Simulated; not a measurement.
## What it costs to change the join: rock-salt TiC (1 1 1) on corundum (0 0 1)

Periodic stacks without vacuum, rock-salt TiC (1 1 1) on corundum (0 0 1); both interfaces of a cell carry the change. As cut, the substrate ends in Al and Al planes and the film in C and Ti planes, so the two interfaces differ and each value is their mean. All cells share the in-plane lattice within 0.1 %; atoms, period and the film's lateral shift were relaxed first with the CHGNet potential, then at PBE, once from one start each, so registries can end apart. The unchanged cell is such a single relaxation too: if a lower arrangement of it exists, the changes cost more than shown. If a changed cell has a lower arrangement, that change costs less. This is likely for the added O: its period opened from 24.64 to 26.44 Å, far more than two atoms need, so its positive value should not be read as oxygen being unwelcome at this join.

Plane-wave PAW runs of the program, PBE at 420 eV, without spin–orbit coupling or a Hubbard term. The stacks are run without spin polarisation. The cells are models built for this series, cut from the relaxed bulk crystals, not measured interface structures.

| cell | atoms gained or lost | period at the end (Å) | total energy (eV) | energy per atom added, swapped in or removed (eV) |
|---|---|---|---|---|
| unchanged | – | 24.64 | -127160.168 | – |
| 1 Al added at each interface | +2 Al | 25.09 | -128233.159 | +1.01 |
| 1 O added at each interface | +2 O | 26.44 | -128286.779 | +1.66 |
| 3 Al on Ti sites at each interface | +6 Al, −6 Ti | 24.49 | -115377.025 | +1.70 |
| 3 N on C sites at each interface | −6 C, +6 N | 24.21 | -127968.881 | ? |
| 3 O on C sites at each interface | −6 C, +6 O | 24.14 | -129067.965 | -3.81 |

References, each relaxed at the same level, per atom: Al from fcc Al, -537.505 eV; C from diamond, -250.808 eV; N from N2 molecule in a box, -384.013 eV; O from O2 molecule in a box, -564.968 eV; Ti from hcp Ti, -2499.667 eV. O2 is the spin-polarised triplet, which PBE overbinds. Gases are single molecules in a box, without zero-point energy.

### Question
Work out the missing value, for «3 N on C sites at each interface», and say where it stands among the rows as run.

### Answer
[-127968.881 − (-127160.168) + 6 × (-250.808) − 6 × (-384.013)] / 6 = -1.58 eV, number 2 of 5 from the lowest. A positive value means that the change costs energy against the references at 0 K, at PBE.
